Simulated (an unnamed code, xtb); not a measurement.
Two structures of H2Si3

Structure a: a singlet given by its coordinates. Structure b: a singlet given by its coordinates. Both are isolated molecules in the gas phase, relaxed with PBE0-D3(BJ)/pcseg-1.

a (Å):

```json
{"atom": "Si", "x (Å)": "-1.0092", "y (Å)": "-2.4664", "z (Å)": "2.0343"}
{"atom": "Si", "x (Å)": "-2.3167", "y (Å)": "-0.5939", "z (Å)": "2.3248"}
{"atom": "Si", "x (Å)": "-1.0434", "y (Å)": "-0.6479", "z (Å)": "0.6229"}
{"atom": "H", "x (Å)": "-3.3344", "y (Å)": "0.1689", "z (Å)": "3.1072"}
{"atom": "H", "x (Å)": "-0.5583", "y (Å)": "0.0518", "z (Å)": "-0.6039"}
```

Close contacts (Å): Si1–Si2 2.30, Si1–Si3 2.30, Si2–Si3 2.13, Si2–H4 1.49, Si3–H5 1.49.

b (Å):

```xyz
5

Si   -1.7996   -0.9246    3.3923
Si   -3.0353   -1.9669    1.8503
Si   -1.5234   -0.5493    0.9921
H    -1.4261   -0.3838   -0.4862
H    -0.4734    0.3743    1.5576
```

Close contacts (Å): Si1–Si2 2.23, Si1–Si3 2.44, Si2–Si3 2.24, Si3–H4 1.49, Si3–H5 1.51.

Energies in hartree; the thermal terms are from PBE0-D3(BJ)/pcseg-1 harmonic frequencies (ideal gas, rigid rotor, one conformer each, 298.15 K, 1 atm) and include the zero-point energy:

|  | a | b |
| --- | --- | --- |
| E, CCSD(T)/def2-TZVPP | −868.263220 | −868.255185 |
| zero-point energy | 0.017553 | 0.017038 |
| H(298 K) − E | 0.023151 | 0.023151 |
| G(298 K) − E | −0.009515 | −0.011510 |

Task: Work out ΔE, ΔE₀, ΔH and ΔG for a → b in kJ/mol (1 Eh = 2625.50 kJ/mol) and the equilibrium ratio [b]/[a].

Result: 1. ΔE = −868.255185 − (−868.263220) = +0.008035 Eh = +21.10 kJ/mol.
2. ΔE₀ = ΔE + ΔZPE = +0.008035 + (−0.000515) Eh = +19.74 kJ/mol.
3. ΔH = ΔE + (+0.000000) Eh = +21.10 kJ/mol.
4. ΔG = ΔE + (−0.001995) Eh = +15.86 kJ/mol, so ΔS = (ΔH − ΔG)/T = +17.6 J/(mol K).
5. kT = 0.9442 mEh, so K = [b]/[a] = exp(−ΔG/kT) = exp(−6.40) ≈ 0.0017.

Structure a is favoured at this temperature. An error of 4 kJ/mol in ΔG would change K by a factor of 5. Mirror images and further conformers aren't counted.

Other levels gave ΔE = +35.5 (PBE0-D3(BJ)/pcseg-1); +41.5 (HF/def2-TZVPP); +21.8 (MP2/def2-TZVPP) kJ/mol. The correlated steps freeze 15 core orbitals. Programs: unnamed code.
